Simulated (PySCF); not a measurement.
# Si2H5 (SMILES [SiH2][SiH3]): levels of theory compared

Wanted: a comparison of 6 runs (U-r2SCAN/STO-3G, UM06-2X/STO-3G, UPBE/STO-3G, USVWN5/STO-3G, NEVPT2(3,3)/STO-3G, UCCSD(T)/STO-3G) of Si2H5. The job is set up through a Python script.

The calculation is run with PySCF 2.14.0.

2 further runs of the same task are left out: 2 set aside as unsound or not needed.

## Step 1: The structure to begin with

The species is Si2H5 (7 atoms), meant as a doublet with charge 0. As SMILES, `[SiH2][SiH3]`. The Si1–H4 distance was set to 1.786 Å, away from the relaxed value.

Bond lengths: Si1–Si2 2.324 Å, Si1–H3 1.489 Å, Si2–H5 1.487 Å, Si2–H6 1.490 Å, Si2–H7 1.487 Å. Angles: Si1–Si2–H5 109.0°, Si1–Si2–H6 112.7°, Si1–Si2–H7 109.0°, Si2–Si1–H3 114.5°, H5–Si2–H6 108.5°, H5–Si2–H7 109.1°, H6–Si2–H7 108.5°. A long bond or contact: Si1–H4 1.786 Å.

## Step 2: A single-point energy at U-r2SCAN/STO-3G (run 1)

Contents of calc.py:

```python
from pyscf import gto, dft

mol = gto.Mole()
mol.atom = '''
Si       0.063225      -1.308515      -0.084190
Si       0.630725       0.941885       0.044910
H        0.270225      -2.071215       1.177210
H       -1.573600      -1.624600      -0.725600
H        0.482825       1.555485      -1.301090
H       -0.222975       1.695785       1.005510
H        2.047725       1.059485       0.479110
'''
mol.verbose = 3
mol.max_memory = 1860
mol.basis = 'sto-3g'
mol.charge = 0
mol.spin = 1
mol.build()

mf = dft.UKS(mol)
mf.xc = 'r2scan'
mf.conv_tol = 1e-10
mf.grids.level = 5
mf.kernel()
if not mf.converged:
    mf = mf.newton().run(mf.mo_coeff, mf.mo_occ)

energy = mf.e_tot
print(f'total energy: {energy:.8f} hartree')
```

Launch:

```bash
OMP_NUM_THREADS=1 python calc.py
```

The program printed:

```text
WARN: HOMO -0.12623836012811 >= LUMO -0.126238360128111

converged SCF energy = -575.121164629764  <S^2> = 0.75215328  2S+1 = 2.0021521
total energy: -575.12116463 hartree
```

It took 11 s on 1 thread of Arm Neoverse V1, shared host; peak memory 0.25 GiB.

## Step 3: The energy at UM06-2X/STO-3G (run 2)

Contents of geometry.xyz:

```xyz
7
H5Si2
Si     0.063225    -1.308515    -0.084190
Si     0.630725     0.941885     0.044910
H      0.270225    -2.071215     1.177210
H     -1.573600    -1.624600    -0.725600
H      0.482825     1.555485    -1.301090
H     -0.222975     1.695785     1.005510
H      2.047725     1.059485     0.479110
```

Contents of input.py:

```python
from pyscf import gto, dft

system = gto.M(
    atom='geometry.xyz',
    max_memory=1860,
    spin=1,
    charge=0,
    basis='sto-3g',
    verbose=4,
)

mf = dft.UKS(system)
mf.xc = 'm06-2x'
mf.conv_tol = 1e-10
mf.grids.level = 5
mf.kernel()
if not mf.converged:
    mf = mf.newton().run(mf.mo_coeff, mf.mo_occ)

etot = mf.e_tot
print(f'total energy: {etot:.8f} hartree')
```

Launch:

```bash
OMP_NUM_THREADS=1 python input.py
```

The program printed:

```text
PySCF version 2.14.0

[... 57 lines left out ...]
WARN: HOMO -0.0996865806016567 >= LUMO -0.0996865806016561
[... 46 lines left out ...]
converged SCF energy = -575.174582566771  <S^2> = 0.75169808  2S+1 = 2.0016974
total energy: -575.17458257 hartree
```

It took 11 s on 1 thread of Arm Neoverse V1, shared host; peak memory 0.25 GiB.

Runs 3 to 4 aren't shown in full; the table further down has their settings and results.

## Step 4: A single-point energy at NEVPT2(3,3)/STO-3G (run 5)

Contents of run.py:

```python
import numpy
from pyscf import gto, scf, mp, mcscf, mrpt

system = gto.M(
    atom='''
Si     0.063225    -1.308515    -0.084190
Si     0.630725     0.941885     0.044910
H      0.270225    -2.071215     1.177210
H     -1.573600    -1.624600    -0.725600
H      0.482825     1.555485    -1.301090
H     -0.222975     1.695785     1.005510
H      2.047725     1.059485     0.479110
''',
    spin=1,
    max_memory=1860,
    verbose=4,
    basis='sto-3g',
)

calc0 = system.ROHF()
calc0.conv_tol = 1e-10
calc0.kernel()
if not calc0.converged:
    calc0 = calc0.newton().run(calc0.mo_coeff, calc0.mo_occ)

pt = mp.MP2(scf.addons.convert_to_uhf(calc0)).run()
noons, natorbs = mcscf.addons.make_natural_orbitals(pt)
print('natural occupations', numpy.round(noons[:40], 4))
cas = mcscf.CASSCF(calc0, 3, 3)
cas.fix_spin_(ss=0.75)
cas.natorb = True
cas.kernel(natorbs)
e_pt2 = mrpt.NEVPT(cas).kernel()
etot = cas.e_tot + e_pt2
print('E(%s) = %.9f' % ('NEVPT2', etot))
```

Launch:

```bash
OMP_NUM_THREADS=1 python run.py
```

The program printed:

```text
PySCF version 2.14.0

[... 57 lines left out ...]
converged SCF energy = -574.014042174502
[... 33 lines left out ...]
sorting_mo_energy = False
[... 20 lines left out ...]
1-step CASSCF converged in   3 macro ( 27 JK   8 micro) steps
[... 2 lines left out ...]
Natural orbital (expansion on meta-Lowdin AOs) in CAS space
[... 11 lines left out ...]
CASSCF energy = -574.042179873881
[... 2 lines left out ...]
******** <class 'pyscf.mrpt.nevpt2.NEVPT'> ********
NEVPT2 (2e+1e, 3o), ncore = 15, nvir = 5
root = 0
Natural occ [1.93793951 0.9998988  0.0621617 ]
Natural orbital (expansion on meta-Lowdin AOs) in CAS space
               #1        #2        #3
0 Si 1s          0.00009   0.00049  -0.00068
0 Si 2s          0.00263   0.00035   0.00404
0 Si 3s          0.29843   0.37579  -0.32002
[... 19 lines of this table left out ...]
6 H 1s           0.04952  -0.00554  -0.06829
<CAS-nat-orb|mo-hf>  16     15      -0.62613798
<CAS-nat-orb|mo-hf>  16     16       0.67991215
<CAS-nat-orb|mo-hf>  17     17      -0.99998956
<CAS-nat-orb|mo-hf>  18     18      -0.84693361
<CAS-nat-orb|mo-hf>  18     19      -0.45720312
Sr    (-1)',   E = -0.00012150296764
Si    (+1)',   E = -0.00015751072252
Sijrs (0)  ,   E = -0.05473604195000
Sijr  (+1) ,   E = -0.00446049758193
Srsi  (-1) ,   E = -0.00339977096801
Srs   (-2) ,   E = -0.00036883488617
Sij   (+2) ,   E = -0.00076631230845
Sir   (0)' ,   E = -0.00298620872100
Nevpt2 Energy = -0.066996680105715
E(NEVPT2) = -574.109176554
```

It took 0.99 s on 1 thread of Arm Neoverse V1, shared host; peak memory 0.12 GiB.

## Step 5: A single-point energy at UCCSD(T)/STO-3G (run 6)

Contents of run.py:

```python
from pyscf import gto, scf, cc

mol = gto.Mole()
mol.atom = '''
Si     0.119478    -2.472735    -0.159096
Si     1.191898     1.779905     0.084868
H      0.510651    -3.914029     2.224604
H     -2.973673    -3.070049    -1.371185
H      0.912407     2.939441    -2.458704
H     -0.421362     3.204569     1.900139
H      3.869639     2.002136     0.905387
'''
mol.spin = 1
mol.verbose = 3
mol.charge = 0
mol.basis = 'sto-3g'
mol.unit = 'bohr'
mol.max_memory = 1860
mol.build()

mf = scf.UHF(mol)
mf.conv_tol = 1e-10
mf.kernel()
if not mf.converged:
    mf = mf.newton().run(mf.mo_coeff, mf.mo_occ)

mycc = cc.CCSD(mf, frozen=10)
mycc.kernel()
e_t = mycc.ccsd_t()
etot = mycc.e_tot + e_t
print(f'total energy: {etot:.8f} hartree')
```

Launch:

```bash
OMP_NUM_THREADS=1 python run.py
```

The program printed:

```text
converged SCF energy = -574.01461868802  <S^2> = 0.75556895  2S+1 = 2.0055612
E(UCCSD) = -574.1332668275069  E_corr = -0.1186481394871748
UCCSD(T) correction = -0.00103823992855484
total energy: -574.13430507 hartree
```

Run time: 0.93 s. Hardware: 1 thread of Arm Neoverse V1, shared host; peak memory 0.1 GiB.

## Step 6: The series

```
run               level  integration grid      active selection  energy (Eh)  dipole moment (D) of the reference  HOMO energy (eV)  LUMO energy (eV)  wall time
  1     U-r2SCAN/STO-3G                 5                     –  -575.121165                                0.48             -2.08              0.91       11 s
  2      UM06-2X/STO-3G                 5                     –  -575.174583                                0.49             -3.96              2.82       11 s
  3         UPBE/STO-3G                 5                     –  -574.833652                                0.41             -1.68              0.37      6.6 s
  4       USVWN5/STO-3G                 5                     –  -572.731434                                0.31             -1.37              0.19      3.9 s
  5  NEVPT2(3,3)/STO-3G                 –  mp2 natural orbitals  -574.109177                                0.60                 –                 –     0.99 s
  6     UCCSD(T)/STO-3G                 –                     –  -574.134305                                0.61             -6.02              6.33     0.93 s
```

## Step 7: What came out

```
                                                         quantity          value
                                              run 6: total energy  -574.13431 Eh
                      run 6: dipole moment (Hartree–Fock density)         0.61 D
run 6: HOMO energy (Hartree–Fock orbitals) (highest over α and β)       -6.02 eV
 run 6: LUMO energy (Hartree–Fock orbitals) (lowest over α and β)        6.33 eV
              run 6: correlation energy (10 core orbitals frozen)     -119.7 mEh
                                            run 6: (T) correction      -1.04 mEh
                         run 6: ⟨S²⟩ of the reference determinant          0.756
                                             run 6: T1 diagnostic          0.006
```

What this shows: Over runs 1, 2, 3, 4 the dipole moment (its size) runs from 0.31 D (USVWN5/STO-3G) to 0.49 D (UM06-2X/STO-3G). Totals of different functionals can't be ranked against each other. In runs 1, 2, 3, 4, 5, 6 the basis is minimal, so the values are rough. All runs together took 34 s, the longest 11 s.
